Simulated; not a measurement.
How far each method lies from RCCSDT(Q) for HGe–CH⁺, doublet

Geometry: that of the HGe–CH, triplet, kept fixed.

```yaml
atoms:
  - { symbol: Ge, position_ang: [0.0000, -0.0446, 0.2902] }
  - { symbol: C, position_ang: [0.0000, 0.1823, -1.6010] }
  - { symbol: H, position_ang: [0.0000, 1.5086, 0.6403] }
  - { symbol: H, position_ang: [0.0000, -0.4689, -2.4762] }
```

Basis cc-pVTZ. Correlated methods freeze the noble-gas cores and the filled d shells of p-block atoms, which leaves 9 electrons in 86 orbitals. R marks a restricted (for open shells ROHF) determinant, U an unrestricted one. Active spaces: valence = (9e, 10o) chosen from the atoms' valence shells. No spin–orbit coupling is included, and no scalar relativity.

Full CI isn't at hand for all of this; RCCSDT(Q) serves as the reference, and is uncertain by about the last step of the cluster series. The frozen core follows each run's orbitals, which can shift R against U totals by a few meV for light atoms and by up to 0.1 eV past Ca.

The UHF ⟨S²⟩ is 1.527. The T1 diagnostic (RCCSD) is 0.0696 and the largest doubles amplitude (RCCSD) is 0.194.

```
                   level  E − E(RCCSDT(Q)) (kJ/mol)  share of correlation (%)    wall time
                     RHF                      697.0                      0.00            –
                    RMP2                      154.1                     77.89            –
                   RCCSD                       46.1                     93.38            –
                RCCSD(T)                        8.2                     98.82  20 s (H100)
                 BCCD(T)                       10.8                     98.45  31 s (H100)
                  RCCSDT                        3.1                     99.56            –
  CASSCF (valence space)                      371.6                     46.68            –
  NEVPT2 (valence space)                       79.2                     88.63  40 s (H100)
  MRCISD (valence space)                       22.5                     96.77            –
MRCISD+Q (valence space)                        2.7                     99.61  78 s (H100)
```

The correlation energy at RCCSDT(Q), counted from RHF, is -7.224 eV. That run took 57 s on 2 threads of AMD EPYC 7R13 with a shared H100 80 GB, shared host.

Run but not shown, since their state or frozen core can't be matched to the reference's or they repeat it: UHF, UMP2, UCCSD, UCCSD(T), UCCSDT, UCCSDT(Q).

Times hold each run's SCF and search for its determinant on a shared host, so for small cases they say little of a method's own cost.

Natural occupations of CASSCF (valence space) about the gap: 1.979 1.975 1.947 1.800 0.978 0.202 0.038 0.032 0.028 0.021; effectively unpaired electrons, Σ n²(2−n)², 1.29.
